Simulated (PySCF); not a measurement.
Lewis adducts of B(CH3)3. All species are isolated molecules in the gas phase. One relaxed conformer stands for each flexible species; it need not be the lowest. Strings in code marks are SMILES.

The numbers are results of M06-2X/def2-TZVP // B3LYP-D3(BJ)/def2-SVP run with PySCF, not measurements. Delta-SCF ions had no search for a lower state. 

| species | vertical ionisation energy (Delta-SCF) (eV) | HOMO (eV) |
|---|---|---|
| free base NH3 | 11.00 | -9.31 |
| adduct with N(CH3)3 ([B(CH3)3(N(CH3)3)]) | 9.40 | ? |
| free base O(CH3)2 (`COC`) | 10.15 | -9.04 |
| adduct with CO | 10.45 | ? |
| free base NCH (`C#N`) | ? | -11.77 |
| adduct with CH3CN | 9.19 | -8.32 |
| free base H2S (`S`) | 10.41 | ? |
| free base CH3OH (`CO`) | 11.05 | -9.61 |

Q: Complete the blanks.

A: 
- adduct with N(CH3)3 ([B(CH3)3(N(CH3)3)]), HOMO (eV): -8.55
- adduct with CO, HOMO (eV): -9.46
- free base NCH (`C#N`), vertical ionisation energy (Delta-SCF) (eV): 13.65
- free base H2S (`S`), HOMO (eV): -8.68
